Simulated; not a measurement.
Input for the program: U-CCSD(T)/cc-pVDZ on C2H4 (SMILES C=C), a point of a bond scan (R = 1.896 Å).

Input:
```yaml
crystal:
  periodic: [false, false, false]
  atoms:
    - {symbol: C, position_ang: [-0.66203009, -0.00497945, -0.01848744]}
    - {symbol: C, position_ang: [0.66203009, 0.00497945, 0.01848744]}
    - {symbol: H, position_ang: [-1.67205335, 1.59932363, 0.00021010]}
    - {symbol: H, position_ang: [-1.22384631, -0.93029085, -0.06097800]}
    - {symbol: H, position_ang: [1.23918624, -0.91176517, 0.00780313]}
    - {symbol: H, position_ang: [1.22384631, 0.93029085, 0.06097800]}
basis:
  gaussian:
    orbitals: cc-pVDZ
correlation: {method: ccsd_t, electrons: outside_noble_gas}
scf: {omitted_lower_state_checks: [cluster_reference]}
magnetization: {spin_polarized: true, initial_magnetization: 0}
```

Output:

```
WARN dft: RAYON_NUM_THREADS=2 ignored (pool sized by the plan → 2); use --threads N
Functional definition: HF
these checks for a lower state are left out or cut short: cluster_reference
integrals: 0.02 GiB planned
436 factors; integrals over basis functions are off by at most 1.3e-3 eV
mean field: 0.08 GiB planned
mean field evaluation 1: about -2118.3112 eV, gradient 1.4e1 eV
mean field evaluation 2: about -2118.3130 eV, gradient 1.4e1 eV
mean field evaluation 4: about -2119.7250 eV, gradient 1.6e0 eV
mean field evaluation 8: about -2119.7525 eV, gradient 5.0e-2 eV
mean field evaluation 16: about -2120.2444 eV, gradient 4.5e-1 eV
mean field evaluation 32: about -2120.2521 eV, gradient 1.1e-5 eV
mean field -2120.25207600 eV, -77.9178266346 hartree, gradient 2.5e-6 eV, S^2 0.756450; 3 other end points of the search recorded, 0 dependent functions left out
2 core orbitals not correlated
reference -2120.25207600 eV, -77.9178266346 hartree; 6, 6 occupied and 40, 40 virtual orbitals, 436 factors
second order -6.65910830 eV of doubles, -0.00000000 eV of singles
coupled cluster: 0.13 GiB planned
cycle   1  -7.26156119 eV  change   -6.0e-1 eV  update   9.3e-2
cycle   2  -7.70735004 eV  change   -4.5e-1 eV  update   6.0e-2
cycle   3  -7.99864193 eV  change   -2.9e-1 eV  update   4.6e-2
cycle   4  -8.18137675 eV  change   -1.8e-1 eV  update   2.9e-2
cycle   5  -8.22761813 eV  change   -4.6e-2 eV  update   1.6e-2
cycle   6  -8.28587479 eV  change   -5.8e-2 eV  update   1.0e-2
cycle   7  -8.30504726 eV  change   -1.9e-2 eV  update   5.1e-3
cycle   8  -8.30337210 eV  change    1.7e-3 eV  update   1.8e-3
cycle   9  -8.30652324 eV  change   -3.2e-3 eV  update   6.0e-4
cycle  10  -8.30674519 eV  change   -2.2e-4 eV  update   2.2e-4
cycle  11  -8.30660696 eV  change    1.4e-4 eV  update   9.2e-5
cycle  12  -8.30662005 eV  change   -1.3e-5 eV  update   3.9e-5
cycle  13  -8.30660561 eV  change    1.4e-5 eV  update   1.4e-5
cycle  14  -8.30659001 eV  change    1.6e-5 eV  update   5.4e-6
cycle  15  -8.30658129 eV  change    8.7e-6 eV  update   2.3e-6
coupled cluster: 0.13 GiB planned
perturbative correction -0.35449112 eV, -0.0130273083 hartree
Total energy: -2128.91314841 eV, -78.2361151747 hartree
Checks for a lower state left out: cluster_reference
```

The calculation finished and met its thresholds. Its determinant has ⟨S²⟩ = 0.76, a mixture of spin states.

Cost: very roughly 2.9 core-seconds.
